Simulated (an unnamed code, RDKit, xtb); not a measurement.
# C4H7ClO: ranking a sample of isomers

Which of a sample of isomers of C4H7ClO is the most stable in the gas at 298.15 K, and what are its properties? The sample is small against all isomers, and the most stable one of this formula need not be in it.

The funnel: GFN2-xTB relaxations, single points with a density functional, relaxations at B3LYP-D3(BJ)/def2-SVP, harmonic vibrations (at GFN2-xTB), and a last energy at a higher level. All values are calculated.

## 1. Possible bonding patterns

Isomers were taken from a list of plausible structures; this is a sample, not all of them. That gives 14 candidates.

```csv
label,SMILES,spin
c011,C[C@H](C=O)CCl,singlet
c042,CCCC(=O)Cl,singlet
c102,OC/C=C/CCl,singlet
c187,C/C=C(\Cl)OC,singlet
c356,CO/C(C)=C/Cl,singlet
c387,C/C(=C/Cl)CO,singlet
c480,OC/C=C\CCl,singlet
c530,CO/C=C(/C)Cl,singlet
c584,C=C(Cl)COC,singlet
c594,COC/C=C\Cl,singlet
c799,CC(=O)CCCl,singlet
c869,C[C@@H]1OC[C@@H]1Cl,singlet
c928,C=COCCCl,singlet
c994,CO[C@@H]1C[C@@H]1Cl,singlet
```

Candidates are built by distance geometry, with a force field where one applies, in up to four conformers (letters a to d).

## 2. Cheap relaxation of all starts

All 40 starts are relaxed the same way. One of them, c994a (taken from a list of plausible isomers, embedded by distance geometry and MMFF94), in full:

start.xyz

```xyz
13
c994a
C     -1.022563    -0.682151     1.307776
C     -0.055836     1.043084    -0.069129
C     -0.245284     2.340456    -0.719421
C     -0.395864     1.030197    -1.484060
Cl    -2.025108     0.557522    -2.054869
O     -1.045510     0.653954     0.972296
H     -1.815300    -0.870787     2.039916
H     -0.075915    -0.946130     1.780793
H     -1.188908    -1.327156     0.431481
H      1.000005     0.755975     0.191189
H     -1.172767     2.859305    -0.505239
H      0.607603     2.964087    -0.931094
H      0.344475     0.782783    -2.209642
```

Started as:

```console
$ xtb start.xyz --gfn 2 --opt
```

What it wrote, shortened:

```text
* xtb version 6.7.1
[...]
          :  # basis functions                  37          :
[...]
          :  # electrons                        36          :
[...]
          :  Hamiltonian                  GFN2-xTB          :
[...]
          :  net charge                          0          :
          :  unpaired electrons                  0          :
[...]
   *** convergence criteria satisfied after 12 iterations ***
[...]
   *** GEOMETRY OPTIMIZATION CONVERGED AFTER 11 ITERATIONS ***
[...]
   *** convergence criteria satisfied after 3 iterations ***
[...]
         ::                     SUMMARY                     ::
         :::::::::::::::::::::::::::::::::::::::::::::::::::::
         :: total energy             -20.711701112930 Eh    ::
         :: gradient norm              0.000431718659 Eh/a0 ::
         :: HOMO-LUMO gap              6.524312862112 eV    ::
         ::.................................................::
         :: SCC energy               -20.901623561569 Eh    ::
         :: -> isotropic ES            0.021210471138 Eh    ::
         :: -> anisotropic ES          0.002176950787 Eh    ::
         :: -> anisotropic XC          0.004844012614 Eh    ::
         :: -> dispersion             -0.007924126177 Eh    ::
         :: repulsion energy           0.189922448639 Eh    ::
         :: add. restraining           0.000000000000 Eh    ::
         :: total charge              -0.000000000000 e     ::
         :::::::::::::::::::::::::::::::::::::::::::::::::::::
[...]
        18        2.0000           -0.3936563             -10.7119 (HOMO)
        19                         -0.1538922              -4.1876 (LUMO)
[...]
     #   Z          covCN         q      C6AA      α(0)
     1   6 C        3.659     0.037    20.236     6.456
     2   6 C        3.776     0.118    18.677     6.157
     3   6 C        3.819    -0.082    22.041     6.681
     4   6 C        3.768     0.051    19.760     6.335
     5  17 Cl       0.912    -0.185   104.954    15.673
     6   8 O        1.702    -0.290    18.816     5.857
     7   1 H        0.925     0.065     2.140     2.288
     8   1 H        0.924     0.029     2.596     2.520
     9   1 H        0.924     0.043     2.405     2.425
    10   1 H        0.924     0.022     2.700     2.570
    11   1 H        0.926     0.082     1.962     2.190
    12   1 H        0.926     0.055     2.256     2.349
    13   1 H        0.926     0.054     2.267     2.354
[...]
     #   Z sym  total        # sym  WBO       # sym  WBO       # sym  WBO
 ---------------------------------------------------------------------------
     1   6 C    3.947 --     6 O    0.981     7 H    0.980     9 H    0.979
                             8 H    0.978
     2   6 C    3.918 --     6 O    1.012     3 C    0.962    10 H    0.956
                             4 C    0.942
     3   6 C    3.939 --    12 H    0.976    11 H    0.972     4 C    0.970
                             2 C    0.962
     4   6 C    3.884 --    13 H    0.972     3 C    0.970     5 Cl   0.955
                             2 C    0.942
     5  17 Cl   1.033 --     4 C    0.955
     6   8 O    2.107 --     2 C    1.012     1 C    0.981
     7   1 H    0.996 --     1 C    0.980
     8   1 H    0.999 --     1 C    0.978
     9   1 H    0.998 --     1 C    0.979
[...]
molecular dipole:
                 x           y           z       tot (Debye)
 q only:        0.783      -0.033       0.178
   full:        0.899      -0.122       0.085       2.317
molecular quadrupole (traceless):
[...]
          | TOTAL ENERGY              -20.711701112930 Eh   |
          | GRADIENT NORM               0.000431718659 Eh/α |
          | HOMO-LUMO GAP               6.524312862112 eV   |
           -------------------------------------------------
[...]
```

## 3. What the search left

40 of the 40 relaxations converged. 40 distinct structures remain, the lowest 22 here:

```csv
label,start,SMILES after,spin,energy (kcal/mol)
c042a,drawn,CCCC(=O)Cl,singlet,0.0
c042b,drawn,CCCC(=O)Cl,singlet,0.1
c042c,drawn,CCCC(=O)Cl,singlet,0.3
c799a,drawn,CC(=O)CCCl,singlet,8.7
c799b,drawn,CC(=O)CCCl,singlet,9.2
c799c,drawn,CC(=O)CCCl,singlet,9.9
c869a,drawn,C[C@@H]1OC[C@@H]1Cl,singlet,16.2
c187a,drawn,C/C=C(\Cl)OC,singlet,17.0
c011a,drawn,C[C@H](C=O)CCl,singlet,17.0
c011b,drawn,C[C@H](C=O)CCl,singlet,17.1
c187b,drawn,C/C=C(\Cl)OC,singlet,17.3
c011d,drawn,C[C@H](C=O)CCl,singlet,17.3
c011c,drawn,C[C@H](C=O)CCl,singlet,17.5
c530b,drawn,CO/C=C(/C)Cl,singlet,19.2
c530a,drawn,CO/C=C(/C)Cl,singlet,19.3
c356a,drawn,CO/C(C)=C/Cl,singlet,19.6
c387a,drawn,C/C(=C/Cl)CO,singlet,20.9
c387c,drawn,C/C(=C/Cl)CO,singlet,21.4
c387b,drawn,C/C(=C/Cl)CO,singlet,22.5
c928a,drawn,C=COCCCl,singlet,25.3
c584b,drawn,C=C(Cl)COC,singlet,25.6
c994a,drawn,CO[C@@H]1C[C@@H]1Cl,singlet,25.7
```

## 4. Single points on the low minima

A choice of the minima (the low ones first, few conformers of a pattern, up to a cap) and the lowest that fell apart get a single point at r2SCAN-D4/def2-SVP on the tight-binding geometry, and one at HF/STO-3G for comparison. The lowest singlets are also tried as triplets at the same geometry (label ending in t). Within 30 kcal/mol but not screened, among others: c042c, c799c, c011d, c011c, c387b, c994a, c928b, c584a, c584d, c594c and 12 more. The first, c042a:

input.yaml

```yaml
crystal:
  periodic: [false, false, false]
  atoms:
    - {symbol: C, position_ang: [2.669403, 0.481122, -0.002858]}
    - {symbol: C, position_ang: [1.846840, 0.504489, 1.279354]}
    - {symbol: C, position_ang: [0.585924, -0.354240, 1.161633]}
    - {symbol: C, position_ang: [-0.431203, 0.256108, 0.257596]}
    - {symbol: Cl, position_ang: [-1.775642, -0.872081, -0.053572]}
    - {symbol: O, position_ang: [-0.454781, 1.334560, -0.226770]}
    - {symbol: H, position_ang: [2.978961, -0.534058, -0.242607]}
    - {symbol: H, position_ang: [2.088966, 0.873086, -0.833522]}
    - {symbol: H, position_ang: [3.560356, 1.093135, 0.110177]}
    - {symbol: H, position_ang: [1.559246, 1.531147, 1.509246]}
    - {symbol: H, position_ang: [2.449190, 0.125573, 2.106920]}
    - {symbol: H, position_ang: [0.110259, -0.475849, 2.138943]}
    - {symbol: H, position_ang: [0.829094, -1.354255, 0.797200]}
basis:
  gaussian:
    orbitals: def2-SVP
scf:
  lower_state_search: "off"
hamiltonian:
  xc: r2scan
  dispersion: d4
```

Started as:

```console
$ dft run input.yaml --threads 2 --pin off --max-ram 4350MiB --events-out events.jsonl --progress --plain --runs-dir runs
```

What it wrote, shortened:

```text
Warning: RAYON_NUM_THREADS=2 ignored (pool sized by the plan → 2); use --threads N
Functional definition: r2SCAN
  name "r2SCAN"
[...]
1376 factors; their error is unknown
[...]
mean field -18819.31390509 eV, -691.5970298230 hartree, gradient 6.2e-6 eV, S^2 0.000000; 0 other end points of the search recorded, 0 dependent functions left out
reference -18819.31391392 eV, -691.5970301475 hartree; 28, 28 occupied and 95, 95 virtual orbitals, 1376 factors
Total energy: -18819.38702767 eV, -691.5997170284 hartree
Checks for a lower state left out: stability, starts, cluster_reference, orbital_swaps, neighbouring_geometries, increment
```

It took 2.5 s on 2 threads of Intel Xeon at 2.70GHz, shared host.

Relative energies in kcal/mol, each column from its lowest structure that stays in one piece:

```csv
label,SMILES,spin,GFN2-xTB,HF/STO-3G,r2SCAN-D4/def2-SVP
c042a,CCCC(=O)Cl,singlet,0.0,0.0,0.0
c042b,CCCC(=O)Cl,singlet,0.1,0.3,0.6
c799a,CC(=O)CCCl,singlet,8.7,6.4,9.2
c799b,CC(=O)CCCl,singlet,9.2,8.3,9.7
c011a,C[C@H](C=O)CCl,singlet,17.0,13.3,16.9
c011b,C[C@H](C=O)CCl,singlet,17.1,13.5,18.1
c387a,C/C(=C/Cl)CO,singlet,20.9,32.3,29.1
c387c,C/C(=C/Cl)CO,singlet,21.4,34.0,30.3
c187b,C/C=C(\Cl)OC,singlet,17.3,27.2,32.5
c187a,C/C=C(\Cl)OC,singlet,17.0,26.7,32.8
c530a,CO/C=C(/C)Cl,singlet,19.3,26.7,34.1
c928a,C=COCCCl,singlet,25.3,30.1,34.4
c869a,C[C@@H]1OC[C@@H]1Cl,singlet,16.2,4.7,34.6
c356a,CO/C(C)=C/Cl,singlet,19.6,28.8,35.6
c530b,CO/C=C(/C)Cl,singlet,19.2,29.7,35.6
c584b,C=C(Cl)COC,singlet,25.6,33.5,39.0
c799at,CC(=O)CCCl,triplet,–,–,97.1
c042at,CCCC(=O)Cl,triplet,–,–,107.0
```

Measured from c042a, GFN2-xTB misplaces c869a by 18 kcal/mol against r2SCAN-D4/def2-SVP, so minima dropped on its energies alone could hide the lowest isomer.

## 5. Third filter: density-functional geometries

3 candidates are relaxed at B3LYP-D3(BJ)/def2-SVP (chosen among the lowest in one piece, one conformer a pattern). The first, c042a:

Changes to input.yaml since step 4:

```diff
@@ -17,8 +17,6 @@
 basis:
-  gaussian:
-    orbitals: def2-SVP
-scf:
-  lower_state_search: "off"
-hamiltonian:
-  xc: r2scan
-  dispersion: d4
+  gaussian: {orbitals: def2-SVP}
+total_charge: 0
+hamiltonian: {xc: {name: B3LYP}, dispersion: d3bj}
+scf: {lower_state_search: off}
+relax: {f_tol: 0.006}
```

Started as:

```console
$ dft run input.yaml --threads 2 --pin off --max-ram 4350MiB --events-out events.jsonl --progress --plain --runs-dir runs
```

What it wrote, shortened:

```text
Warning: RAYON_NUM_THREADS=2 ignored (pool sized by the plan → 2); use --threads N
[...]
Functional definition: B3LYP
  name "B3LYP"
[...]
1365 factors; integrals over basis functions are off by at most 3.2e-4 eV
[...]
mean field -18824.12991819 eV, -691.7740150399 hartree, gradient 7.0e-6 eV, S^2 0.000000; 0 other end points of the search recorded, 0 dependent functions left out
[...]
reference -18824.13015550 eV, -691.7740237608 hartree; 28, 28 occupied and 95, 95 virtual orbitals, 1365 factors
relax step   1: F+E_penalty+E_count = -18824.63796841 eV  Δ(F+E_penalty+E_count) = +0.000e0 eV  max|allowed force component| = 6.825e-1 eV/Å  Δτ_max = 0.0000 Å  (16 SCF iters, accepted)
[...]
relax step   4: F+E_penalty+E_count = -18824.69160097 eV  Δ(F+E_penalty+E_count) = +4.855e-4 eV  max|allowed force component| = 1.928e-1 eV/Å  Δτ_max = 0.0201 Å  (21 SCF iters, rejected (line search))
[...]
Atom 4 at    -1.884160    -0.877828     0.046041 Å, force    -0.000285    -0.000504     0.000213 eV/Å
Atom 5 at    -0.435354     1.282529    -0.316708 Å, force     0.000560     0.001883    -0.001263 eV/Å
Atom 6 at     3.008702    -0.512115    -0.281890 Å, force     0.000144     0.000139     0.000298 eV/Å
Atom 7 at     2.140881     0.939523    -0.846372 Å, force    -0.000520    -0.000341     0.000441 eV/Å
Atom 8 at     3.610851     1.107920     0.137562 Å, force     0.000208     0.000023    -0.000005 eV/Å
Atom 9 at     1.569792     1.527380     1.544100 Å, force    -0.000197    -0.000045    -0.000005 eV/Å
Atom 10 at     2.445197     0.102234     2.112077 Å, force    -0.000285    -0.000061    -0.000298 eV/Å
Atom 11 at     0.087030    -0.478750     2.135852 Å, force    -0.000302    -0.000096     0.000363 eV/Å
Atom 12 at     0.798936    -1.372831     0.806263 Å, force     0.000020     0.000297     0.000135 eV/Å
Dipole moment:     0.396668    -0.203159     0.332888 e Å
Checks for a lower state left out: stability, starts, cluster_reference, orbital_swaps, neighbouring_geometries, increment
```

Wall time 37 s (2 threads of Intel Xeon at 2.70GHz, shared host).

Energy change by step (eV): 0.0000, -0.0472, -0.0541, -0.0536, -0.0552, -0.0555, -0.0557, -0.0559, -0.0560, -0.0559, -0.0560, -0.0560.

After the run. Bond lengths: C1–C2 1.529 Å, C2–C3 1.529 Å, C3–C4 1.509 Å, C4–Cl5 1.819 Å, C4–O6 1.185 Å, C1–H7 1.103 Å, C1–H8 1.100 Å, C1–H9 1.101 Å, C2–H10 1.102 Å, C2–H11 1.103 Å, C3–H12 1.104 Å, C3–H13 1.103 Å. Some angles: C1–C2–C3 113.7°, C2–C3–C4 113.7°, C3–C4–Cl5 111.6°, C3–C4–O6 128.0°, Cl5–C4–O6 120.5°, C1–C2–H10 109.9°, C1–C2–H11 109.8°, C3–C2–H10 108.9°, C3–C2–H11 107.7°, C2–C1–H7 111.2°.

[end of part 1 of 2]
